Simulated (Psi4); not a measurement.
# CH2ClF (chlorofluoromethane) at MP2/aug-cc-pVDZ

What is the vertical ionisation energy of CH2ClF (chlorofluoromethane) at MP2/aug-cc-pVDZ? The job is set up through a Python script.

The calculation is run with Psi4 1.11.

## (1) The system as given

The species is CH2ClF (5 atoms), meant as a singlet with charge 0. As SMILES, `FCCl`. The coordinates come from a PBE0-D4/def2-TZVP relaxation.

Bond lengths: F1–C2 1.355 Å, C2–Cl3 1.766 Å, C2–H4 1.089 Å, C2–H5 1.089 Å. Angles: F1–C2–Cl3 110.5°, F1–C2–H4 109.3°, F1–C2–H5 109.3°, Cl3–C2–H4 107.8°, Cl3–C2–H5 107.8°, H4–C2–H5 112.3°.

## (2) The energy at MP2/aug-cc-pVDZ

ch2clf.xyz

```xyz
5
CH2ClF
F     -0.970450     0.560520     0.766500
C      0.083560     0.089320     0.058070
Cl    -0.422970    -1.232890    -0.998060
H      0.832130    -0.302600     0.745580
H      0.477720     0.885670    -0.572080
```

run.py

```python
import psi4

psi4.set_memory(2200000000)
psi4.set_num_threads(1)
psi4.set_output_file('output.dat', False)

with open('ch2clf.xyz') as f:
    atoms = ''.join(f.readlines()[2:])
mol = psi4.geometry('0 1\n' + atoms + 'symmetry c1\nno_reorient\nno_com')

psi4.set_options({
    'puream': True,
    'e_convergence': 1e-09,
    'd_convergence': 1e-08,
    'scf_type': 'pk',
    'num_frozen_docc': 7,
    'mp2_type': 'conv',
})

e_tot = psi4.energy('mp2/aug-cc-pVDZ', molecule=mol)
print(f'total energy {e_tot:.8f} hartree = {e_tot * 27.211386:.5f} eV')
```

Launch:

```sh
$ python run.py
```

output.dat (excerpt; [...] marks lines left out):

```text
[...]
  Running in c1 symmetry.
[...]
  Nuclear repulsion =  101.669889195457586
[...]
  Multiplicity = 1
[...]
  Nalpha       = 17
  Nbeta        = 17
[...]
    Number of basis functions: 91
[...]
   @RHF iter   1:  -597.94702593836962   -3.98115e-01   2.84385e-03 DIIS/ADIIS
[...]
   @RHF iter  11:  -597.98286641701679   -5.00222e-12   5.77186e-09 DIIS
[...]
    Orbital Energies [Eh]
    ---------------------
    Doubly Occupied:
       1A   -104.843967     2A    -26.330820     3A    -11.396791
       4A    -10.571115     5A     -8.038805     6A     -8.035455
       7A     -8.035304     8A     -1.643682     9A     -1.151163
      10A     -0.935109    11A     -0.752020    12A     -0.737357
      13A     -0.702186    14A     -0.588351    15A     -0.545056
      16A     -0.471160    17A     -0.454535
[...]
  @RHF Final Energy:  -597.98286641701679
   => Energetics <=
    Nuclear Repulsion Energy =            101.6698891954575856
    One-Electron Energy =               -1028.8397627882959569
    Two-Electron Energy =                 329.1870071758215204
    Total Energy =                       -597.9828664170167940
[...]
 Multipole Moments:
 ------------------------------------------------------------------------------------
     Multipole            Electronic (a.u.)      Nuclear  (a.u.)        Total (a.u.)
 ------------------------------------------------------------------------------------
 L = 1.  Multiply by 2.5417464519 to convert [e a0] to [Debye]
 Dipole X            :         27.4222846          -26.6703284            0.7519561
 Dipole Y            :         28.2419540          -27.9593673            0.2825867
 Dipole Z            :         18.0930411          -18.0404594            0.0525816
 Magnitude           :                                                    0.8050205
[...]
	SCS-MP2 Total Energy (a.u.)        :  -598.46756039283355
	SOS-MP2 Total Energy (a.u.)        :  -598.42429303155950
	SCSN-MP2 Total Energy (a.u.)       :  -598.21131808454402
[...]
	SOS-PI-MP2 Total Energy (a.u.)     :  -598.49786413398328
[...]
	MP2 Total Energy (a.u.)            :  -598.48052401295809
[...]
```

On the terminal:

```text
total energy -598.48052401 hartree = -16285.48455 eV
```

It took 6 s on 1 thread of Intel Xeon 6975P-C (Granite Rapids), shared host; peak memory 0.46 GiB.

## (3) The doublet cation

job.py

```python
import psi4

psi4.set_memory(2200000000)
psi4.set_num_threads(1)
psi4.set_output_file('ch2clf.out', False)

mol = psi4.geometry("""
1 2
F     -1.83388472     1.05922929     1.44847507
C      0.15790551     0.16879034     0.10973640
Cl    -0.79929746    -2.32982444    -1.88606006
H      1.57249780    -0.57183113     1.40894200
H      0.90275996     1.67367374    -1.08107452
units au
symmetry c1
no_reorient
no_com
""")

psi4.set_options({
    'reference': 'uhf',
    'puream': True,
    'e_convergence': 1e-09,
    'd_convergence': 1e-08,
    'scf_type': 'pk',
    'num_frozen_docc': 7,
    'mp2_type': 'conv',
    'maxiter': 100,
})

result, w = psi4.energy("mp2/aug-cc-pVDZ", molecule=mol, return_wfn=True)
print(f'total energy {result:.8f} hartree = {result * 27.211386:.5f} eV')
for k, v in sorted(psi4.core.scalar_variables().items()):
    print(f'{k:45s} {v:18.10f}')
```

Launch:

```sh
$ python job.py
```

ch2clf.out (excerpt; [...] marks lines left out):

```text
[...]
  Running in c1 symmetry.
[...]
  Nuclear repulsion =  101.669889247299864
[...]
  Multiplicity = 2
[...]
  Nalpha       = 17
  Nbeta        = 16
[...]
    Number of basis functions: 91
[...]
   @UHF iter   1:  -597.48336047579335    6.55508e-02   3.80671e-03 ADIIS/DIIS
[...]
   @UHF iter  15:  -597.58310849853024   -1.03455e-11   7.45377e-09 DIIS
[...]
   @S^2 Observed:                7.598450265E-01
[...]
    Orbital Energies [Eh]
    ---------------------
    Alpha Occupied:
       1A   -105.255760     2A    -26.561892     3A    -11.660037
       4A    -10.977739     5A     -8.462850     6A     -8.439915
       7A     -8.436389     8A     -1.871743     9A     -1.533288
      10A     -1.212966    11A     -1.008845    12A     -0.976796
      13A     -0.965315    14A     -0.905797    15A     -0.833709
      16A     -0.823530    17A     -0.800384
    Alpha Virtual:
      18A     -0.119109    19A     -0.108033    20A     -0.082173
      21A     -0.064857    22A     -0.053631    23A     -0.020989
      24A     -0.019240    25A     -0.015844    26A      0.009542
[...]
  @UHF Final Energy:  -597.58310849853024
   => Energetics <=
    Nuclear Repulsion Energy =            101.6698892472998637
    One-Electron Energy =               -1018.2268261955573507
    Two-Electron Energy =                 318.9738284497273639
    Total Energy =                       -597.5831084985302368
  UHF NO Occupations:
  HONO-2 :   15  A 1.9994565
  HONO-1 :   16  A 1.9963089
[...]
 Multipole Moments:
 ------------------------------------------------------------------------------------
     Multipole            Electronic (a.u.)      Nuclear  (a.u.)        Total (a.u.)
 ------------------------------------------------------------------------------------
 L = 1.  Multiply by 2.5417464519 to convert [e a0] to [Debye]
 Dipole X            :         26.8603940          -26.6703285            0.1900655
 Dipole Y            :         26.6316980          -27.9593672           -1.3276692
 Dipole Z            :         16.7920353          -18.0404595           -1.2484242
 Magnitude           :                                                    1.8323191
[...]
	SCS-MP2 Total Energy (a.u.)        :  -598.03495132300191
	SOS-MP2 Total Energy (a.u.)        :  -597.99520360809197
	SCSN-MP2 Total Energy (a.u.)       :  -597.79297643325469
[...]
	SOS-PI-MP2 Total Energy (a.u.)     :  -598.06388612635226
[...]
	MP2 Total Energy (a.u.)            :  -598.04576423456149
[...]
```

The script printed:

```text
total energy -598.04576423 hartree = -16273.65414 eV
CURRENT CORRELATION ENERGY                         -0.4626557360
CURRENT ENERGY                                   -598.0457642346
CURRENT REFERENCE ENERGY                         -597.5831084985
DD SOLVATION ENERGY                                 0.0000000000
HF KINETIC ENERGY                                 597.4677534746
HF POTENTIAL ENERGY                             -1195.0508619732
HF TOTAL ENERGY                                  -597.5831084985
HF VIRIAL RATIO                                     2.0001930732
MP2 CORRELATION ENERGY                             -0.4626557360
MP2 DOUBLES ENERGY                                 -0.4626557360
MP2 OPPOSITE-SPIN CORRELATION ENERGY               -0.3434125913
MP2 SAME-SPIN CORRELATION ENERGY                   -0.1192431447
MP2 SINGLES ENERGY                                  0.0000000000
MP2 TOTAL ENERGY                                 -598.0457642346
NUCLEAR REPULSION ENERGY                          101.6698892473
ONE-ELECTRON ENERGY                             -1018.2268261956
PCM POLARIZATION ENERGY                             0.0000000000
PE ENERGY                                           0.0000000000
SCF ITERATION ENERGY                             -597.5831084985
SCF ITERATIONS                                     15.0000000000
SCF TOTAL ENERGY                                 -597.5831084985
SCS(N)-MP2 CORRELATION ENERGY                      -0.2098679347
SCS(N)-MP2 TOTAL ENERGY                          -597.7929764333
SCS-MP2 CORRELATION ENERGY                         -0.4518428245
SCS-MP2 TOTAL ENERGY                             -598.0349513230
SCS-MP2-VDW CORRELATION ENERGY                     -0.4991896892
SCS-MP2-VDW TOTAL ENERGY                         -598.0822981878
SOS-MP2 CORRELATION ENERGY                         -0.4120951096
SOS-MP2 TOTAL ENERGY                             -597.9952036081
SOS-PI-MP2 CORRELATION ENERGY                      -0.4807776278
SOS-PI-MP2 TOTAL ENERGY                          -598.0638861264
TWO-ELECTRON ENERGY                               318.9738284497
```

It took 7.2 s on 1 thread of Intel Xeon 6975P-C (Granite Rapids), shared host; peak memory 0.49 GiB.

## (4) Summary of results

At MP2/aug-cc-pVDZ, 7 core orbitals frozen:

```
                                                                  quantity          value
                                              singlet CH2ClF: total energy  -598.48052 Eh
                       singlet CH2ClF: HOMO energy (Hartree–Fock orbitals)      -12.37 eV
                       singlet CH2ClF: LUMO energy (Hartree–Fock orbitals)        0.94 eV
                     singlet CH2ClF: HOMO–LUMO gap (Hartree–Fock orbitals)       13.30 eV
               singlet CH2ClF: correlation energy (7 core orbitals frozen)     -497.7 mEh
                                              doublet cation: total energy  -598.04576 Eh
doublet cation: HOMO energy (Hartree–Fock orbitals) (highest over α and β)      -21.73 eV
 doublet cation: LUMO energy (Hartree–Fock orbitals) (lowest over α and β)       -9.47 eV
               doublet cation: correlation energy (7 core orbitals frozen)     -462.7 mEh
                         doublet cation: ⟨S²⟩ of the reference determinant          0.760
                        vertical ionisation energy (to the doublet cation)      11.830 eV
```

The vertical ionisation energy comes to 11.83 eV (273 kcal/mol).
